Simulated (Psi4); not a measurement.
# CH5BSi (SMILES B[Si]C), step by step

Aim: a geometry optimisation (triplet CH5BSi, U-r2SCAN/6-31G*), then a single-point energy (doublet CH5BSi+, U-r2SCAN/6-31G*), then a geometry optimisation (doublet CH5BSi+, U-r2SCAN/6-31G*) of CH5BSi and its partners. 

The calculation is run with Psi4 1.11.

## 1. The structure to begin with

CH5BSi: 8 atoms, total charge 0, spin state triplet. As SMILES, `B[Si]C`. Geometry: a GFN2-xTB relaxation, a rough one for these elements and not checked as a minimum. The run starts from this shape.

Bond lengths: B1–Si2 1.886 Å, Si2–C3 1.921 Å, B1–H4 1.178 Å, B1–H5 1.174 Å, C3–H6 1.089 Å, C3–H7 1.088 Å, C3–H8 1.090 Å. Angles: B1–Si2–C3 128.4°, Si2–B1–H4 120.2°, Si2–B1–H5 121.0°, Si2–C3–H6 111.2°, Si2–C3–H7 112.7°, Si2–C3–H8 110.3°, H4–B1–H5 118.7°, H6–C3–H7 107.4°, H6–C3–H8 107.5°, H7–C3–H8 107.6°.

## 2. A geometry optimisation at U-r2SCAN/6-31G(d) (density fitting, Cartesian functions) (run 1)

Input file input.inp:

```
memory 1.6 GB

molecule m {
  0 3
  B     -1.102040     1.258380    -0.950840
  Si     0.468740     0.756170    -0.036290
  C      0.900010    -0.943950     0.746830
  H     -1.975210     0.481560    -1.101470
  H     -1.229830     2.341680    -1.384210
  H      0.687430    -0.950940     1.814480
  H      1.947500    -1.210360     0.622690
  H      0.303390    -1.732550     0.288810
  symmetry c1
}

set {
  basis     6-31G*
  reference uks
}

opt('r2scan')
print_variables()
```

The run is started by

```bash
$ psi4 -i input.inp -o input.out -n 1
```

input.out:

```text
Psi4 1.11 release

gradient() will perform analytic gradient computation.

   => Loading Basis Set <=

    Name: 6-31G*
    Role: ORBITAL
    Keyword: BASIS

         ---------------------------------------------------------
                                   SCF
                              UKS Reference
                        1 Threads,   1525 MiB Core
         ---------------------------------------------------------

  ==> Geometry <==

    Molecular point group: c1
    Full point group: C1

    Geometry (in Angstrom), charge = 0, multiplicity = 3:

[... 226 lines left out ...]
    Total Energy =                       -355.2604221280699903
[... 565 lines left out ...]
   @DF-UKS iter   2:  -355.26261454905068   -7.13958e-06   3.86835e-05 DIIS
[... 287 lines left out ...]
   @S   Expected:                1.000000000E+00
[... 348 lines left out ...]
    Weights Tolerance      =       1.00E-15
[... 426 lines left out ...]
   @DF-UKS iter   7:  -355.26282671650409   -3.41942e-09   1.33146e-07 DIIS
[... 297 lines left out ...]
    Empirical Dispersion Energy =           0.0000000000000000
[... 469 lines left out ...]
  "SCF TOTAL ENERGY"            =>    -355.262829979124
[... 5 lines left out ...]
  Array Variable Map:
  ----------------------------------------------------------------------------
  "CURRENT DIPOLE"              =>       0.388130506131 ... 0.362619604919 1 by 3
  "CURRENT GRADIENT"            =>       0.000164290506 ... 0.000008500840 8 by 3
  "DFT TOTAL GRADIENT"          =>       0.000164290506 ... 0.000008500840 8 by 3
  "SCF DIPOLE"                  =>       0.388130506131 ... 0.362619604919 1 by 3
  "SCF TOTAL ENERGIES"          =>    -355.262506165770 ... -355.262829979124 1 by 10
  "SCF TOTAL GRADIENT"          =>       0.000164290506 ... 0.000008500840 8 by 3

    Psi4 run time: 0:01:17.80

[set-up sections that repeat, and orbital energies of the middle runs, are left out above]
```

The script printed:

```text
Optimizer: Optimization complete!
```

It took 79 s on 1 thread of AMD EPYC 9R45 (Zen 5), shared host; peak memory 0.91 GiB.

Steps, from the record of the run:

```
step  energy from the first frame kept (eV)  largest force (eV/Å)
   0                                 0.0000                1.3903
   1                                -0.0586                0.1920
   2                                -0.0598                0.1776
   3                                -0.0627                0.1570
   4                                -0.0643                0.0519
   5                                -0.0651                0.0445
   6                                -0.0654                0.0183
   7                                -0.0655                0.0143
   8                                -0.0655                0.0132
```

After the run. Bond lengths: B1–Si2 1.944 Å, Si2–C3 1.895 Å, B1–H4 1.203 Å, B1–H5 1.197 Å, C3–H6 1.097 Å, C3–H7 1.097 Å, C3–H8 1.098 Å. Angles: B1–Si2–C3 124.0°, Si2–B1–H4 117.7°, Si2–B1–H5 121.7°, Si2–C3–H6 111.1°, Si2–C3–H7 111.2°, Si2–C3–H8 109.9°, H4–B1–H5 120.6°, H6–C3–H7 107.5°, H6–C3–H8 108.5°, H7–C3–H8 108.5°.

## 3. The doublet cation: a single-point energy at U-r2SCAN/6-31G(d) (density fitting, Cartesian functions) (run 2)

Input file job.inp:

```
memory 1.6 GB

molecule geom {
  1 2
  B     -1.072480     1.215484    -1.050934
  Si     0.469428     0.785748     0.051429
  C      0.869954    -0.955084     0.682869
  H     -1.814685     0.316675    -1.349011
  H     -1.286830     2.331278    -1.426195
  H      0.867390    -0.988624     1.779133
  H      1.860747    -1.281782     0.344902
  H      0.122531    -1.668060     0.311394
  symmetry c1
}

set basis 6-31G*
set reference uks

energy("r2scan")
```

The run is started by

```bash
$ psi4 job.inp job.out -n 1
```

job.out:

```text
Psi4 1.11 release

   => Loading Basis Set <=

    Name: 6-31G*
    Role: ORBITAL
    Keyword: BASIS

         ---------------------------------------------------------
                                   SCF
                              UKS Reference
                        1 Threads,   1525 MiB Core
         ---------------------------------------------------------

  ==> Geometry <==

    Molecular point group: c1
    Full point group: C1

    Geometry (in Angstrom), charge = 1, multiplicity = 2:

[... 143 lines left out ...]
   @DF-UKS iter SAD:  -354.60208601072554   -3.54602e+02   0.00000e+00
[... 4 lines left out ...]
   @DF-UKS iter   5:  -354.94659689808748   -2.79060e-02   9.18818e-04 DIIS/ADIIS
[... 4 lines left out ...]
   @DF-UKS iter  10:  -354.94918710325743    8.17189e-05   2.10299e-05 DIIS
[... 4 lines left out ...]
   @DF-UKS iter  15:  -354.94918578122457   -2.37665e-08   6.31136e-07 DIIS
[... 12 lines left out ...]
   @S   Expected:                5.000000000E-01
[... 49 lines left out ...]
    One-Electron Energy =                -639.6086904941430475
[... 4 lines left out ...]
    Total Energy =                       -354.9491857812245712
[... 10 lines left out ...]
Computation Completed

Properties will be evaluated at   0.000000,   0.000000,   0.000000 [a0]

Properties computed using the SCF density matrix

 Multipole Moments:

 ------------------------------------------------------------------------------------
     Multipole            Electronic (a.u.)      Nuclear  (a.u.)        Total (a.u.)
 ------------------------------------------------------------------------------------

 L = 1.  Multiply by 2.5417464519 to convert [e a0] to [Debye]
 Dipole X            :          0.3687964            0.0261407            0.3949371
 Dipole Y            :          3.8769185           -3.8669526            0.0099660
 Dipole Z            :         -0.5823101            0.8376013            0.2552912
 Magnitude           :                                                    0.4703703

 ------------------------------------------------------------------------------------

	total time  =         12 seconds =       0.20 minutes

    Psi4 run time: 0:00:11.46
```

Run time: 12 s. Hardware: 1 thread of AMD EPYC 9R45 (Zen 5), shared host; peak memory 0.86 GiB.

## 4. The doublet cation: a structure relaxation at U-r2SCAN/6-31G(d) (density fitting, Cartesian functions) (run 3)

Input file ch5bsi.xyz:

```xyz
8
CH5BSi
B     -1.072480     1.215484    -1.050934
Si     0.469428     0.785748     0.051429
C      0.869954    -0.955084     0.682869
H     -1.814685     0.316675    -1.349011
H     -1.286830     2.331278    -1.426195
H      0.867390    -0.988624     1.779133
H      1.860747    -1.281782     0.344902
H      0.122531    -1.668060     0.311394
```

Input file calc.py:

```python
import psi4

psi4.set_memory('1600 MB')
psi4.set_num_threads(1)
psi4.set_output_file('run.log', False)

with open('ch5bsi.xyz') as f:
    atoms = ''.join(f.readlines()[2:])
m = psi4.geometry('1 2\n' + atoms + 'symmetry c1')

psi4.set_options({
    'basis': '6-31G*',
    'reference': 'uks',
})

energy_value, wavefunction = psi4.optimize('R2SCAN', return_wfn=True)
print(f'total energy {energy_value:.8f} hartree = {energy_value * 27.211386:.5f} eV')
print(m.to_string(dtype='xyz', units='Angstrom'))
```

The run is started by

```bash
$ python calc.py
```

run.log:

```text
WARNING  [psi4.optking:38] Some dependencies such as QCElemental have not yet finished migration to pydantic v2. If issues are encountered please downgrade pydantic or upgrade QCElemental as appropriate
    			-----------------------------------------

    			 OPTKING 3.0: for geometry optimizations

    			        with contributions from

    			-----------------------------------------

[... 760 lines left out ...]
	   Step    Total Energy     Delta E     Max Force     RMS Force      Max Disp      RMS Disp
[... 1207 lines left out ...]
	   Step    Total Energy     Delta E     Max Force     RMS Force      Max Disp      RMS Disp
[... 378 lines left out ...]
  @DF-UKS Final Energy:  -354.96933758637505
[... 246 lines left out ...]
   @S^2 Expected:                7.500000000E-01
[... 245 lines left out ...]
   @DF-UKS iter   6:  -354.96937302349664   -1.43245e-11   1.55190e-08 DIIS
[... 253 lines left out ...]
   @DF-UKS iter   2:  -354.96937237713848   -2.52294e-09   1.47777e-06 DIIS
[... 199 lines left out ...]
	  Convergence Criteria     1.00e-06 *    3.00e-04 *             o    1.20e-03 *             o
[... 4 lines left out ...]
Next Geometry in Ang
	Fragment 1 (Ang)

	    B  -0.6105583898   1.1284244631  -1.2154858109
	   Si  -0.3616182873  -0.0024717494   0.2997790845
	    C   1.1723288269  -0.9740946249   0.5472108617
[... 4 lines of this table left out ...]
	    H   1.3953882141  -1.4235540876  -0.4297493253

    Structure for next step:
    Molecular point group: c1
    Full point group: C1

    Geometry (in Angstrom), charge = 1, multiplicity = 2:

    B           -0.610575663336     1.128485324501    -1.215368208313
    SI          -0.361635560786    -0.002410887932     0.299896687135
    C            1.172311553423    -0.974033763431     0.547328464346
[... 4 lines of this table left out ...]
    H            1.395370940622    -1.423493226199    -0.429631722656

PsiException: Could not converge geometry optimization in 50 iterations.

[set-up sections that repeat, and orbital energies of the middle runs, are left out above]
```

The script printed:

```text
Traceback (most recent call last):
  File "calc.py", line 16, in <module>
    energy_value, wavefunction = psi4.optimize('R2SCAN', return_wfn=True)
psi4.driver.p4util.exceptions.OptimizationConvergenceError: Could not converge geometry optimization in 50 iterations.
```

Run time: 7 min. Hardware: 1 thread of AMD EPYC 9R45 (Zen 5), shared host; peak memory 0.92 GiB.

The run stopped without converging.

## 5. Results

```
                                                  quantity                      value
           run 1, U-r2SCAN/6-31G*: total energy at the end              -355.26283 Eh
                     run 1, U-r2SCAN/6-31G*: dipole moment                     1.87 D
run 1, U-r2SCAN/6-31G*: HOMO energy (highest over α and β)                   -5.41 eV
 run 1, U-r2SCAN/6-31G*: LUMO energy (lowest over α and β)                   -3.23 eV
                              run 1, U-r2SCAN/6-31G*: ⟨S²⟩                      2.005
                       doublet cation, run 2: total energy              -354.94919 Eh
 doublet cation, run 2: HOMO energy (highest over α and β)                  -11.66 eV
  doublet cation, run 2: LUMO energy (lowest over α and β)                  -11.36 eV
                               doublet cation, run 2: ⟨S²⟩                      0.760
                                     doublet cation, run 3  no result (not converged)
```

The optimisation (run 1, U-r2SCAN/6-31G*) took 9 steps and changed the energy by -0.066 eV. 1 of the 3 runs gave no usable result.
